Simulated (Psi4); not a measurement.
# C2H4O2 (methyl formate): OMP2/6-311+G(d,p) (density fitting for correlation)

Aim: the vertical singlet–triplet gap of C2H4O2 (methyl formate) at OMP2/6-311+G** (density fitting for correlation), from 2 runs. 

The results are computed with Psi4 1.11.

4 further runs of the same task are left out: 4 that didn't finish.

## 1. The molecule

C2H4O2 has 8 atoms, charge 0, and is taken as a singlet. As SMILES, `COC=O`. Geometry: relaxed at PBE0-D4/def2-TZVP. This is one conformer, not always the lowest.

Bond lengths: C1–O2 1.427 Å, O2–C3 1.330 Å, C3–O4 1.196 Å, C1–H5 1.091 Å, C1–H6 1.087 Å, C1–H7 1.091 Å, C3–H8 1.100 Å. Angles: C1–O2–C3 115.2°, O2–C3–O4 125.8°, O2–C1–H5 110.5°, O2–C1–H6 105.9°, O2–C1–H7 110.5°, O2–C3–H8 109.2°, O4–C3–H8 125.0°, H5–C1–H6 110.6°, H5–C1–H7 108.9°, H6–C1–H7 110.6°.

## 2. The energy at OMP2/6-311+G(d,p) (density fitting for correlation)

Input file run.py:

```python
import psi4

psi4.set_memory('1600 MB')
psi4.set_num_threads(1)
psi4.core.set_output_file('run.log', False)

molecule = psi4.geometry("""
0 1
C      0.02362158     1.91618229    -0.21486186
O      0.12415501    -0.17328789     1.48834830
C      0.03118048    -2.44114821     0.40950365
O     -0.12509987    -2.84347090    -1.80884585
H     -1.73193399     1.88235619    -1.29427342
H      0.11810788     3.60068416     0.95733525
H      1.61363714     1.85514414    -1.52482001
H      0.12094247    -3.90436315     1.88235619
units bohr
symmetry c1
""")

options = {'reference': 'rhf', 'puream': True, 'e_convergence': 1e-09, 'd_convergence': 1e-08, 'scf_type': 'pk', 'num_frozen_docc': 4}
psi4.set_options(options)

E = psi4.energy("omp2/6-311+G**")
print(f'omp2/6-311+G** energy: {E:.10f} Eh')
```

Started as:

```console
$ python run.py
```

run.log (excerpt; [...] marks lines left out):

```text
[...]
  Running in c1 symmetry.
[...]
  Nuclear repulsion =  122.958865073262530
[...]
  Multiplicity = 1
[...]
  Nalpha       = 16
  Nbeta        = 16
[...]
    Number of basis functions: 112
[...]
   @RHF iter   1:  -227.74180609054869   -7.48339e-01   4.55160e-03 ADIIS/DIIS
[...]
   @RHF iter  13:  -227.85513190198438   -1.67688e-12   2.30794e-09 DIIS
[...]
    Orbital Energies [Eh]
    ---------------------
    Doubly Occupied:
       1A    -20.616983     2A    -20.560074     3A    -11.388755
       4A    -11.294476     5A     -1.480176     6A     -1.379320
       7A     -0.996285     8A     -0.822008     9A     -0.745886
      10A     -0.687092    11A     -0.681726    12A     -0.600552
      13A     -0.558214    14A     -0.539847    15A     -0.472792
      16A     -0.467858
[...]
  @RHF Final Energy:  -227.85513190198438
   => Energetics <=
    Nuclear Repulsion Energy =            122.9588650732625297
    One-Electron Energy =                -555.0439005819080194
    Two-Electron Energy =                 204.2299036066611109
    Total Energy =                       -227.8551319019843788
[...]
 Multipole Moments:
 ------------------------------------------------------------------------------------
     Multipole            Electronic (a.u.)      Nuclear  (a.u.)        Total (a.u.)
 ------------------------------------------------------------------------------------
 L = 1.  Multiply by 2.5417464519 to convert [e a0] to [Debye]
 Dipole X            :          0.0083029            0.0345717            0.0428746
 Dipole Y            :         -2.8245764            3.3892693            0.5646928
 Dipole Z            :          0.4539812            0.1012125            0.5551937
 Magnitude           :                                                    0.7930676
[...]
	Warning: cc_lambda option is changed to TRUE
	For this residual convergence, default PCG convergence is:     1.00e-07
[...]
	DF-MP2 Total Energy (a.u.)         :  -228.53903743411061
[...]
	DF-MP2 Total Energy (a.u.)         :  -228.55364701176367
[...]
	DF-OMP2 Total Energy (a.u.)        :  -228.55364701175520
[...]
```

The script printed:

```text
omp2/6-311+G** energy: -228.5536470118 Eh
```

Run time: 35 s. Hardware: 1 thread of Intel Xeon 6975P-C (Granite Rapids), shared host; peak memory 0.49 GiB.

## 3. The triplet at the same level

Input file run.py:

```python
import psi4

psi4.set_memory('1600 MB')
psi4.set_num_threads(1)
psi4.core.set_output_file('c2h4o2.out', False)

molecule = psi4.geometry("""
0 3
C      0.012500     1.014000    -0.113700
O      0.065700    -0.091700     0.787600
C      0.016500    -1.291800     0.216700
O     -0.066200    -1.504700    -0.957200
H     -0.916500     0.996100    -0.684900
H      0.062500     1.905400     0.506600
H      0.853900     0.981700    -0.806900
H      0.064000    -2.066100     0.996100
symmetry c1
""")

psi4.set_options({
    'basis': '6-311+G**',
    'reference': 'uhf',
    'puream': True,
    'e_convergence': 1e-09,
    'd_convergence': 1e-08,
    'scf_type': 'pk',
    'num_frozen_docc': 4,
    'maxiter': 100,
})

E = psi4.energy("omp2", molecule=molecule)
print('E =', round(E, 9))
```

Started as:

```console
$ python run.py
```

c2h4o2.out (excerpt; [...] marks lines left out):

```text
[...]
  Running in c1 symmetry.
[...]
  Nuclear repulsion =  122.958865102773274
[...]
  Multiplicity = 3
[...]
  Nalpha       = 17
  Nbeta        = 15
[...]
    Number of basis functions: 112
[...]
   @UHF iter   1:  -227.55153661643169   -5.58070e-01   3.62651e-03 ADIIS/DIIS
[...]
   @UHF iter  18:  -227.69093705849079   -5.59908e-12   6.82129e-09 DIIS
[...]
   @S^2 Observed:                2.017202042E+00
[...]
  @UHF Final Energy:  -227.69093705849079
   => Energetics <=
    Nuclear Repulsion Energy =            122.9588651027732737
    One-Electron Energy =                -554.7696345401735698
    Two-Electron Energy =                 204.1198323789094786
    Total Energy =                       -227.6909370584907890
  UHF NO Occupations:
  HONO-2 :   15  A 1.9969515
  HONO-1 :   16  A 1.0000000
[...]
 Multipole Moments:
 ------------------------------------------------------------------------------------
     Multipole            Electronic (a.u.)      Nuclear  (a.u.)        Total (a.u.)
 ------------------------------------------------------------------------------------
 L = 1.  Multiply by 2.5417464519 to convert [e a0] to [Debye]
 Dipole X            :         -0.0450385            0.0345717           -0.0104668
 Dipole Y            :         -3.0410816            3.3892693            0.3481877
 Dipole Z            :         -0.2946349            0.1012125           -0.1934225
 Magnitude           :                                                    0.3984426
[...]
	Warning: cc_lambda option is changed to TRUE
	For this residual convergence, default PCG convergence is:     1.00e-07
[...]
	DF-SCS-MP2 Total Energy (a.u.)     :  -228.30323652244863
	DF-SOS-MP2 Total Energy (a.u.)     :  -228.29690171030222
[...]
	DF-SCS-OMP2 Total Energy (a.u.)    :  -228.31387620986405
	DF-SOS-OMP2 Total Energy (a.u.)    :  -228.25629638497867
	DF-SCS(N)-OMP2 Total Energy (a.u.) :  -227.97393377713306
[...]
	DF-OMP2 Total Energy (a.u.)        :  -228.33130517828417
[...]
```

The script printed:

```text
E = -228.331305178
```

It took 92 s on 1 thread of Intel Xeon 6975P-C (Granite Rapids), shared host; peak memory 0.49 GiB.

## 4. Summary of results

At OMP2/6-311+G** (density fitting for correlation), 4 core orbitals frozen:

| quantity | value |
| --- | --- |
| singlet: total energy | -228.55365 Eh |
| singlet: HOMO energy (Hartree–Fock orbitals) | -12.73 eV |
| singlet: LUMO energy (Hartree–Fock orbitals) | 1.88 eV |
| singlet: HOMO–LUMO gap (Hartree–Fock orbitals) | 14.61 eV |
| singlet: correlation energy (4 core orbitals frozen) | -698.5 mEh |
| triplet: total energy | -228.33131 Eh |
| triplet: HOMO energy (Hartree–Fock orbitals) (highest over α and β) | -6.77 eV |
| triplet: LUMO energy (Hartree–Fock orbitals) (lowest over α and β) | 0.75 eV |
| triplet: correlation energy (4 core orbitals frozen) | -640.4 mEh |
| triplet: ⟨S²⟩ of the reference determinant | 2.017 |
| vertical energy of the triplet above the singlet | 6.050 eV |

At this shape the triplet lies 6.05 eV (140 kcal/mol) above the singlet.
